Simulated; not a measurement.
**Appearance energy of a fragment ion: C4H10O → C4H9O+ + H + e⁻**

Species: C4H10O (diethyl ether) `CCOCC`, singlet; C4H9O+ `C/C=[O+]/CC`, singlet; H atom, doublet. 

Shapes, held fixed at every level: PBE0-D4/def2-TZVP. Flexible molecules stand in one conformer, not always the lowest. Programs: an electronic-structure code. Electronic energies: no zero-point or thermal term.

```tsv
level	kind	ΔE (eV)	less CCSD(T)/CBS estimate	core time (sum over the molecules)
PBE0-D4/def2-TZVPP	global hybrid	+10.31	-0.20	13 s
r2SCAN0-D4/def2-TZVPP	global hybrid	+10.38	-0.13	19 s
B2PLYP/def2-TZVPP	double hybrid	+10.25	-0.26	26 s
MP2/def2-TZVPP	perturbation theory	+10.28	-0.23	–
CCSD(T)/def2-TZVPP	coupled cluster or CI	+10.36	-0.15	16 min
CCSD/def2-TZVPP	coupled cluster or CI	+10.36	-0.15	–
CCSD(T)/CBS estimate	coupled cluster or CI	+10.51	0.00	19 min
```

The highest level, CCSD(T)/CBS estimate, gives ΔE = +10.51 eV; the levels span +10.25 to +10.51. The column of differences is taken from that level and isn't an error. No measured value is set beside it here. Open shells run unrestricted unless RO is named. The CBS estimate extrapolates MP2 from def2-TZVPP and def2-QZVPP and adds CCSD(T) − MP2 in the triple-zeta set, cores frozen. The onset seen in experiment also holds zero-point changes and kinetic shifts. Core time is wall time times threads, on shared x86 and Arm servers, and rough.

Run times: 15 of the runs behind this (inputs of 4 to 15 atoms) needed 0.7 s to 7 min of wall time each (median 3.4 s), on 2 to 4 threads of Intel Xeon 6975P-C or Intel Xeon Platinum 8488C (where recorded). Among them: PBE0-D4/def2-TZVPP single point (3 runs), 0.7 to 1.8 s each; CCSD(T)/def2-TZVPP single point (4 runs), 2.3 s to 7 min each. This isn't a like-for-like benchmark. Some hosts were shared, and the program was a development build.
